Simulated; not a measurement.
**NSi: vertical and adiabatic energies of changing the electron count, by script**

The task is vertical and adiabatic energies of changing the electron count, for NSi.

Computed with an electronic-structure code through its Python package. Level of theory: PBE0+D3(BJ)/6-31G*.

### Step 1. Starting point

Bond lengths: Si1–N2 1.770 Å.

The script holds or builds the structure itself.

### Step 2. Script

nsi_adiabatic.py reads:

```python
"""How NSi relaxes after losing an electron."""

import itertools
import warnings

import dft
from ase.data import atomic_numbers, covalent_radii
import numpy as np

warnings.simplefilter("ignore", dft.DeckWarning)

geometry_ang = [
    ("Si", (0.0, 0.0, 0.0)),
    ("N", (0.0, 0.0, 1.77)),
]
nsi = dft.Crystal.molecule()
for symbol, xyz in geometry_ang:
    nsi = nsi.atom(symbol, xyz)

base = (
    nsi.calculation()
    .basis(gaussian="6-31G*")
    .functional("PBE0", dispersion="d3bj")
    .spin("collinear", total=1)
)
symbols = [site.symbol for site in nsi.cartesian_sites]
start = np.array([site.position_ang for site in nsi.cartesian_sites], dtype=float)
summary = base.relax(force_tolerance=0.01, max_steps=100).run(threads=1).report
end = np.array(summary["positions_ang"])

minimum = dft.Crystal.molecule()
for symbol, place in zip(symbols, end):
    minimum = minimum.atom(symbol, place.tolist())
ion = (
    minimum.calculation()
    .basis(gaussian="6-31G*")
    .functional("PBE0", dispersion="d3bj")
    .charge(1)
)
vertical = ion.run(threads=1).report
settled = ion.relax(force_tolerance=0.01, max_steps=80).run(threads=1).report
print(f"vertical ionisation energy   {vertical['free_energy_ev'] - summary['free_energy_ev']:.3f} eV")
print(f"adiabatic, no zero point     {settled['free_energy_ev'] - summary['free_energy_ev']:.3f} eV")
print(f"relaxation energy of the ion {vertical['free_energy_ev'] - settled['free_energy_ev']:.3f} eV")
ionised = np.array(settled["positions_ang"])
# pairs closer than 1.2 times the sum of covalent radii, before or after
radius = [covalent_radii[atomic_numbers[s]] for s in symbols]
span = lambda where, i, j: np.linalg.norm(where[i] - where[j])
bonded = [(i, j) for i, j in itertools.combinations(range(len(symbols)), 2) if min(span(end, i, j), span(ionised, i, j)) < 1.2 * (radius[i] + radius[j])]
print("pair        before    after (A)")
for i, j in bonded:
    print(f"{symbols[i]}{i}-{symbols[j]}{j}".ljust(10), f"{span(end, i, j):8.4f} {span(ionised, i, j):8.4f}")
```

### Step 3. The input behind the calls

The engine receives this input (first run):

```yaml
crystal:
  periodic: [false, false, false]
  atoms:
    - { symbol: Si, position_ang: [0.0, 0.0, 0.0] }
    - { symbol: "N", position_ang: [0.0, 0.0, 1.77] }
basis:
  gaussian:
    orbitals: "6-31G*"
hamiltonian:
  xc: pbe0
  dispersion: d3bj
magnetization:
  spin_polarized: true
  initial_magnetization: 1.0
relax:
  f_tol: 0.01
  max_steps: 100
```

### Step 4. Running it

The run is started by

```
> python nsi_adiabatic.py
```

Log:

```text
vertical ionisation energy   11.772 eV
adiabatic, no zero point     11.771 eV
relaxation energy of the ion 0.001 eV
pair        before    after (A)
Si0-N1       1.5727   1.5665
```

Wall time 15 s (1 thread of Intel Xeon Platinum 8488C (Sapphire Rapids), shared host); peak memory 0.18 GiB.

### Step 5. What changed from run to run

The engine's inputs for the other runs:

Run 2, against run 1:

```diff
@@ -4,2 +4,2 @@
-    - { symbol: Si, position_ang: [0.0, 0.0, 0.0] }
-    - { symbol: "N", position_ang: [0.0, 0.0, 1.77] }
+    - { symbol: Si, position_ang: [4.494034112519214e-10, -3.1651065098767273e-09, 0.09865522095662722] }
+    - { symbol: "N", position_ang: [-4.494034112519214e-10, 3.1651065098767273e-09, 1.6713447790433729] }
@@ -12,6 +12 @@
-magnetization:
-  spin_polarized: true
-  initial_magnetization: 1.0
-relax:
-  f_tol: 0.01
-  max_steps: 100
+total_charge: 1.0
```

Run 3, against run 1:

```diff
@@ -4,2 +4,2 @@
-    - { symbol: Si, position_ang: [0.0, 0.0, 0.0] }
-    - { symbol: "N", position_ang: [0.0, 0.0, 1.77] }
+    - { symbol: Si, position_ang: [4.494034112519214e-10, -3.1651065098767273e-09, 0.09865522095662722] }
+    - { symbol: "N", position_ang: [-4.494034112519214e-10, 3.1651065098767273e-09, 1.6713447790433729] }
@@ -12,3 +12 @@
-magnetization:
-  spin_polarized: true
-  initial_magnetization: 1.0
+total_charge: 1.0
@@ -17 +15 @@
-  max_steps: 100
+  max_steps: 80
```

### Step 6. The runs side by side

From the records of these 3 runs:

```
run   kind of run          system  unpaired or total moment  energy (eV)  <S²>  SCF cycles in all  CPU time (s)
  1    relaxation             NSi                         1   -9358.2784  0.78                217            12
  2  single point  NSi, charge +1                   not set   -9346.5064  0.00                 29           0.4
  3    relaxation  NSi, charge +1                   not set   -9346.5072  0.00                 74           1.9
```

Totals carry meaning only in balanced differences at one level of theory.

### Step 7. The relaxation of run 1, step by step

Step by step:

| step | energy from step 1 (eV) | largest force component (eV/Å) |
| --- | --- | --- |
| 1 | 0.0000 | 3.4233 |
| 2 | -0.1892 | 1.8126 |
| 3 | -0.2994 | 1.6523 |
| 4 | -0.3345 | 1.5665 |
| 5 | 2.2697 | 25.8277 |
| 6 | -0.3596 | 0.5905 |
| 7 | -0.3633 | 0.0426 |
| 8 | -0.3633 | 0.0906 |
| 9 | -0.3634 | 0.0001 |

Step 1 is the start. Steps 5, 8 were tried and not accepted.

Before: Bond lengths: Si1–N2 1.770 Å.

After: Bond lengths: Si1–N2 1.573 Å.

### Step 8. The relaxation of run 3, step by step

Step by step:

| step | energy from step 1 (eV) | largest force component (eV/Å) |
| --- | --- | --- |
| 1 | 0.0000 | 0.2803 |
| 2 | -0.0006 | 0.1459 |
| 3 | -0.0009 | 0.0019 |

Step 1 is the start.

Before: Bond lengths: Si1–N2 1.573 Å.

After: Bond lengths: Si1–N2 1.566 Å.

### Step 9. Outcome

| quantity | value |
| --- | --- |
| vertical ionisation energy | 11.772 eV |
| adiabatic ionisation energy, no zero point | 11.771 eV |
| runs compared | 3 |

The ionisation energy is a difference of two total energies at the neutral geometry; letting the ion relax lowers it by 0.00 eV. Run 1: The relaxation took 6 moves; the largest shift is 0.099 Å. Run 3: After 2 moves the largest shift is 0.003 Å. The start was already close to the minimum. Reading the output:
- The energies are electronic: no zero-point or thermal terms, and the basis set is short of its limit. The product may relax into another structure.
- The species is open-shell (spin multiplicity 2).
- The spin of the ions was assumed; an unrestricted or higher-spin state can lie lower by tenths of an eV.
- The spin state was assumed, and another may lie lower.
